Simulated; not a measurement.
We consider HgI₂ (Cmc2₁, No. 36), described by r²SCAN0 (plane waves, PAW).

Settings: plane-wave cutoff 520 eV, 6×6×2 k mesh (along the axes of the cell as run), Fermi–Dirac smearing 0.01 eV, scalar-relativistic PAW data made under PBE.

Cell (relaxed with PBEsol):

```cif
data_Hg2I4
_chemical_formula_sum 'Hg2 I4'
_space_group_name_H-M_alt 'P 1'
_space_group_IT_number 1
_cell_length_a 4.35263
_cell_length_b 4.35263
_cell_length_c 13.45229
_cell_angle_alpha 90.000
_cell_angle_beta 90.000
_cell_angle_gamma 114.623
loop_
_space_group_symop_operation_xyz
  'x, y, z'
loop_
_atom_site_label
_atom_site_type_symbol
_atom_site_fract_x
_atom_site_fract_y
_atom_site_fract_z
_atom_site_occupancy
Hg1 Hg 0.64928 0.35072 0.00087 1
Hg2 Hg 0.35072 0.64928 0.50087 1
I1 I 0.61957 0.38043 0.63372 1
I2 I 0.38043 0.61957 0.13372 1
I3 I 0.07997 0.92003 0.36870 1
I4 I 0.92003 0.07997 0.86870 1
```

Q: Predict the band gap and smallest direct gap on the k points sampled.

A: 
band gap: 3.60 eV
smallest direct gap on the k points sampled: 3.92 eV

Note: the cell comes from a level without a dispersion term, which matters for the spacing of layers, chains or molecules; cell and atoms aren't relaxed at this level (largest force component 0.16 eV/Å, pressure 0.7 GPa); the cell has widely spaced layers and the level no dispersion term, so their spacing and the moduli can rest on weak binding.

Spin–orbit coupling is not included; with these elements it can move the gap by several tenths of an eV or more.

Static lattice: no zero-point or thermal effects.

It cost very roughly 15 core-minutes of CPU time.

The program is a quantum-chemistry and plane-wave code.
